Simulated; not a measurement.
bcc Fe was calculated with PBE (PAW).

Settings: plane-wave cutoff 520 eV, 32×32×32 k mesh, Fermi–Dirac smearing of 0.043 eV width, spin-polarised with parallel moments, scalar-relativistic PAW data made under PBE.

Computed at the level's own relaxed cell.

Hill averages of the elastic tensor: K = 189.7 GPa, G = 86.9 GPa. Volume 11.343 Å³/atom, mean atomic mass 55.845 u.

Question: Work out the density, the sound velocities of a polycrystal and the elastic Debye temperature, and Pugh's ratio at this level.

Answer: ρ = 1.66054 × 55.845/11.343 = 8.175 g/cm³. v_l = √[(K + 4G/3)/ρ] = 6.114 km/s and v_t = √(G/ρ) = 3.260 km/s. The mean follows from 3/v_m³ = 1/v_l³ + 2/v_t³: v_m = 3.642 km/s. Θ_D = (ħ/k_B) v_m (6π²/V)^(1/3) = 76.38 K Å s/km × 3.642 × 1.7348 Å⁻¹ = 483 K, counting all atoms of the cell. K/G = 2.18, to be set beside Pugh's rough bound of 1.75 between brittle and ductile metals.
